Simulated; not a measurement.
Input:

Input:
```yaml
crystal:
  periodic: [false, false, false]
  atoms:
    - {symbol: N, position_ang: [-0.00181269, 0.00359022, 1.22722463]}
    - {symbol: C, position_ang: [0.00162323, 1.08102868, 0.39732440]}
    - {symbol: C, position_ang: [-0.00280630, -1.07868549, 0.40363605]}
    - {symbol: C, position_ang: [0.00285416, 0.70543113, -0.95100856]}
    - {symbol: C, position_ang: [-0.00005088, -0.71098333, -0.94686916]}
    - {symbol: H, position_ang: [0.00308933, 2.08907821, 0.79989107]}
    - {symbol: H, position_ang: [-0.00547032, -2.08436240, 0.81208774]}
    - {symbol: H, position_ang: [0.00547332, 1.35944646, -1.81451217]}
    - {symbol: H, position_ang: [-0.00012480, -1.37003976, -1.80653539]}
basis:
  gaussian:
    orbitals: def2-TZVPD
hamiltonian:
  xc: {name: r2SCANh}
total_charge: -1
output: {forces: true}
```

### Question
Predict the final energy.

### Answer
-209.52974 Eh (r2SCANh/def2-TZVPD). The basis has 221 functions.
